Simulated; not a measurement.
## Rock-salt SrO: smallest direct gap on the k points sampled by level of theory

No measured value is used here.

```csv
level (code),value (eV)
LDA,3.25
PBE,[?]
RPBE,3.52
r²SCAN+SOC,3.84
HSE06,4.89
PBE0,5.63
G0W0@HSE06,[?]
```

Question: Complete the blanks.

Answer: 
- PBE, value (eV): 3.40
- G0W0@HSE06, value (eV): 6.18

Computed values are for a static lattice. Levels without +SOC have no spin–orbit coupling; where heavier elements are present it shifts gaps, mostly down, and can invert bands.  G0W0@HSE06: the value is extrapolated to the complete basis, which raises the gap by about 0.55 eV; GW on a hybrid start was not checked against another program. Values are at the measured cell. Cutoffs and k meshes differ between the levels. The program's density-functional and Hartree–Fock values are scalar-relativistic unless marked +SOC, with PAW data made under PBE.
